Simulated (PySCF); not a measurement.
# MgH (SMILES [MgH]) at 6 levels

Wanted: a comparison of 6 runs (U-r2SCAN/ccECP-cc-pVTZ, U-wB97X-V/ccECP-cc-pVTZ, UM06-2X/ccECP-cc-pVTZ, UPBE0/ccECP-cc-pVTZ, NEVPT2(3,5)/ccECP-cc-pVTZ, UCCSDT/ccECP-cc-pVTZ) of MgH. 

The results are computed with PySCF 2.14.0.

6 further runs of the same task are left out: 6 set aside as unsound or not needed.

**1. Starting point**

The species is MgH (2 atoms), meant as a doublet with charge 0. SMILES: `[MgH]`. The Mg1–H2 distance was set to 4.881 Å, away from the relaxed value.

**2. A single-point energy at U-r2SCAN/ccECP-cc-pVTZ (core potential) (run 1)**

File calc.py:

```python
from pyscf import gto, dft

molecule = gto.M(
    atom='''
Mg    -6.455841     2.119553    -3.352966
H      1.403443    -0.460772     0.728905
''',
    verbose=4,
    spin=1,
    basis='ccecp-cc-pvtz',
    max_memory=1860,
    unit='bohr',
    ecp={'Mg': 'ccecp', 'H': 'ccecp'},
)

mf = dft.UKS(molecule)
mf.xc = 'r2scan'
mf.grids.level = 5
mf.conv_tol = 1e-10
mf.kernel()
if not mf.converged:
    mf = mf.newton().run(mf.mo_coeff, mf.mo_occ)

e_tot = mf.e_tot
print('E = %.10f Eh' % e_tot)
```

The run is started by

```
OMP_NUM_THREADS=1 python calc.py
```

Standard output:

```text
PySCF version 2.14.0

[INPUT] num. atoms = 2
[INPUT] num. electrons = 3
[INPUT] charge = 0
[INPUT] spin (= nelec alpha-beta = 2S) = 1
[INPUT] symmetry False subgroup None
[INPUT] Mole.unit = bohr
[INPUT] Symbol           X                Y                Z      unit          X                Y                Z       unit  Magmom
[INPUT]  1 Mg    -3.416283934523   1.121619144937  -1.774313196190 AA   -6.455841000000   2.119553000000  -3.352966000000 Bohr   0.0
[INPUT]  2 H      0.742670052425  -0.243830041830   0.385719914926 AA    1.403443000000  -0.460772000000   0.728905000000 Bohr   0.0

nuclear repulsion = 0.216818133085341
number of shells = 15
number of NR pGTOs = 86
number of NR cGTOs = 43
basis = ccecp-cc-pvtz
ecp = {'Mg': 'ccecp', 'H': 'ccecp'}

[... 37 lines left out ...]
WARN: HOMO -0.17572878185137 >= LUMO -0.175728781851371
[... 62 lines left out ...]
converged SCF energy = -1.32089070927871  <S^2> = 0.75057394  2S+1 = 2.0005739
E = -1.3208907093 Eh
```

Wall time 7.8 s (1 thread of Arm Neoverse V1, shared host); peak memory 0.26 GiB.

**3. The energy at U-wB97X-V/ccECP-cc-pVTZ (core potential) (run 2)**

File calc.py:

```python
from pyscf import gto, dft

molecule = gto.M(
    atom='Mg -3.416284 1.121619 -1.774313; H 0.742670 -0.243830 0.385720',
    max_memory=1860,
    basis='ccecp-cc-pvtz',
    verbose=3,
    ecp={'Mg': 'ccecp', 'H': 'ccecp'},
    spin=1,
)

mf = dft.UKS(molecule)
mf.xc = 'wb97x-v'
mf.nlcgrids.level = 1
mf.grids.level = 5
mf.conv_tol = 1e-10
mf.kernel()
if not mf.converged:
    mf = mf.newton().run(mf.mo_coeff, mf.mo_occ)

etot = mf.e_tot
print('Final energy', etot)
```

The run is started by

```
OMP_NUM_THREADS=1 python calc.py
```

Standard output:

```text
converged SCF energy = -1.32174769816435  <S^2> = 0.75001315  2S+1 = 2.0000131
Final energy -1.3217476981643521
```

Wall time 8.1 s (1 thread of Arm Neoverse V1, shared host); peak memory 0.24 GiB.

Runs 3 to 5 aren't shown in full; the table further down has their settings and results.

**4. A single-point energy at UCCSDT/ccECP-cc-pVTZ (core potential) (run 6)**

File calc.py:

```python
from pyscf import gto, scf, cc

system = gto.M(
    atom='''
Mg      -3.416284       1.121619      -1.774313
H        0.742670      -0.243830       0.385720
''',
    ecp={'Mg': 'ccecp', 'H': 'ccecp'},
    basis='ccecp-cc-pvtz',
    charge=0,
    max_memory=1860,
    verbose=3,
    spin=1,
)

mf = scf.UHF(system)
mf.conv_tol = 1e-10
mf.kernel()
if not mf.converged:
    mf = mf.newton().run(mf.mo_coeff, mf.mo_occ)

mycc = cc.CCSDT(mf)
mycc.kernel()
energy = mycc.e_tot
print('E = %.10f Eh' % energy)
```

The run is started by

```
OMP_NUM_THREADS=1 python calc.py
```

Standard output:

```text
converged SCF energy = -1.2883071079764  <S^2> = 0.75027748  2S+1 = 2.0002775
_make_eris_incore_UCCSDT

WARN: A large `blksize_v_aaa` is being used, which may cause large memory consumption
      for storing contraction intermediates. If memory is sufficient, consider using
      `pyscf.cc.uccsdt_highm.UCCSDT` instead.

WARN: A large `blksize_v_aab` is being used, which may cause large memory consumption
      for storing contraction intermediates. If memory is sufficient, consider using
      `pyscf.cc.uccsdt_highm.UCCSDT` instead.

UCCSDT converged
E(UCCSDT) = -1.32244660188265   E_corr = -0.03413949390625167
E_corr(same-spin) = -3.58327223889356e-05
E_corr(oppo-spin) = -0.0341036611838627
E = -1.3224466019 Eh
```

It took 9 s on 1 thread of Arm Neoverse V1, shared host; peak memory 0.41 GiB.

**5. All runs side by side**

| run | level | nlc grid | integration grid | energy (Eh) | dipole moment (D) of the reference | HOMO energy (eV) | LUMO energy (eV) | wall time |
| --- | --- | --- | --- | --- | --- | --- | --- | --- |
| 1 | U-r2SCAN/ccECP-cc-pVTZ (core potential) | – | 5 | -1.320891 | 0.08 | -4.82 | -2.02 | 7.8 s |
| 2 | U-wB97X-V/ccECP-cc-pVTZ (core potential) | 1 | 5 | -1.321748 | 0.01 | -7.27 | 0.61 | 8.1 s |
| 3 | UM06-2X/ccECP-cc-pVTZ (core potential) | – | 5 | -1.326091 | 0.04 | -6.14 | 0.76 | 88 s |
| 4 | UPBE0/ccECP-cc-pVTZ (core potential) | – | 5 | -1.325122 | 0.01 | -5.41 | -0.84 | 4.2 s |
| 5 | NEVPT2(3,5)/ccECP-cc-pVTZ (core potential) | – | – | -1.321495 | 0.01 | – | – | 1.5 s |
| 6 | UCCSDT/ccECP-cc-pVTZ (core potential) | – | – | -1.322447 | 0.01 | -6.90 | 0.69 | 9 s |

**6. What came out**

| quantity | value |
| --- | --- |
| run 6: total energy | -1.32245 Eh |
| run 6: dipole moment (Hartree–Fock density) | 0.01 D |
| run 6: HOMO energy (Hartree–Fock orbitals) (highest over α and β) | -6.90 eV |
| run 6: LUMO energy (Hartree–Fock orbitals) (lowest over α and β) | 0.69 eV |
| run 6: correlation energy | -34.1 mEh |
| run 6: ⟨S²⟩ of the reference determinant | 0.750 |
| run 6: T1 diagnostic | 0.011 |

**Reading.** Over runs 1, 2, 3, 4 the dipole moment (its size) runs from 0.01 D (UPBE0/ccECP-cc-pVTZ) to 0.08 D (U-r2SCAN/ccECP-cc-pVTZ). The two dipoles point in opposite directions. Totals of different functionals can't be ranked against each other. All runs together took 2 min, the longest 88 s.
